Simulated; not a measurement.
**Structure relaxation of MgSe₂**

The calculation used an electronic-structure code, DFT PBE, scalar-relativistic, plane waves, PAW. Cutoff 420 eV, Γ-centred k mesh, Gaussian smearing, no spin polarisation in the final step.

The start is a random cell of MgSe₂ with space group Cccm (No. 66), drawn with lower limits on the distances.

```yaml
crystal:
  lattice:
    - [2.25697, -3.55145, 0.00000]
    - [2.25697, 3.55145, 0.00000]
    - [0.00000, 0.00000, 9.38818]
  atoms:
    - { symbol: Mg, position: [0.50000, 0.50000, 0.00000] }
    - { symbol: Mg, position: [0.50000, 0.50000, 0.50000] }
    - { symbol: Se, position: [0.50000, 0.00000, 0.12500] }
    - { symbol: Se, position: [0.00000, 0.50000, 0.37500] }
    - { symbol: Se, position: [0.00000, 0.50000, 0.62500] }
    - { symbol: Se, position: [0.50000, 0.00000, 0.87500] }
```

Cell and atoms relax at zero pressure; the relaxation can't lower the symmetry of the start. After a coarse first stage the cell is made exact in the group found at 0.06 Å.

Energies over the elements count from the elements' standard structures at the same level, with no empirical corrections.

Problem. Describe the relaxed structure.

Solution. It keeps Cccm (No. 66). Conventional cell: a = 3.897 Å, b = 7.733 Å, c = 10.285 Å. Mg is coordinated by 4 Se at 2.59 Å; Se has 2 Mg at 2.59 Å, 1 Se at 2.83 Å and 2 Se at 3.02 Å.

Space group Cccm (No. 66). a = 3.897 Å, b = 7.733 Å, c = 10.285 Å, α = 90.00°, β = 90.00°, γ = 90.00°
```tsv
atom	site	symmetry	x	y	z
Mg	4d	..2/m	0.5000	0.0000	0.0000
Se	8k	..2	0.7500	0.2500	0.1377
```

Problem. What are its volume, energy, density and gap?

Solution. The volume per atom is 25.83 Å³, the density is 3.91 g/cm³ and the energy over the elements is -0.449 eV/atom. The gap on the 10×10×4 mesh is 0.06 eV.

The final run used a 10×10×4 mesh on its 6-atom cell and 0.01 eV smearing. Symmetry constrained the relaxation, so the result can be a saddle point.

Cost: 3 runs of about 5.6 core-minutes in all, on Arm Neoverse V1 (shared hosts).